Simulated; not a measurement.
Born–Oppenheimer molecular dynamics of C$_{3}$H$_{7}$FS$_{2}$ (13 atoms, charge 0, multiplicity 1). It starts from a relaxed structure.

All numbers below come from an electronic-structure code, RKS PBE/STO-3G.

* ensemble: NVT, Nosé–Hoover chain
* time step: 1 fs
* steps asked: 250
* set temperature: 300 K
* thermostat: time constant 100 fs, chain length 3 (defaults)
* seed: 348658

First frame:

```xyz
13
Properties=species:S:1:pos:R:3
C -0.062 -2.403 0.009
S 0.349 -0.993 -1.081
C -0.023 0.351 0.125
F -1.434 0.531 0.319
C 0.615 1.713 -0.394
S -0.297 3.121 0.339
H -1.132 -2.411 0.299
H 0.149 -3.336 -0.545
H 0.549 -2.404 0.934
H 0.417 0.092 1.129
H 1.685 1.733 -0.105
H 0.574 1.726 -1.507
H -1.368 2.245 0.492
```

Question: How far do the bonds stretch over the last three quarters of this one trajectory? (Pairs bonded in most of those frames.)

Answer: 
```csv
bond,mean (Å),spread (Å),shortest,longest
C1–S2,1.831,0.009,1.82,1.85
C1–H7,1.110,0.009,1.09,1.13
C1–H8,1.107,0.010,1.09,1.13
C1–H9,1.109,0.008,1.09,1.13
S2–C3,1.853,0.040,1.79,1.94
C3–F4,1.428,0.033,1.37,1.50
C3–C5,1.590,0.034,1.54,1.66
C3–H10,1.134,0.045,1.06,1.20
C5–S6,1.834,0.041,1.76,1.92
C5–H11,1.110,0.017,1.08,1.15
C5–H12,1.115,0.021,1.08,1.15
S6–H13,1.386,0.036,1.33,1.45
```

Mean temperature of the second half: 225 K. The conserved energy stayed within 1.1 meV per atom of its start (net change 0.8 meV per atom), so the integration is sound. The mean temperature of the second half is 25 % below the set value. A run of 0.25 ps of so small a system gives no equilibrium averages. Limits of this set-up: minimal basis.

Run time: 8.1 min on 1 CPU thread of a shared host.
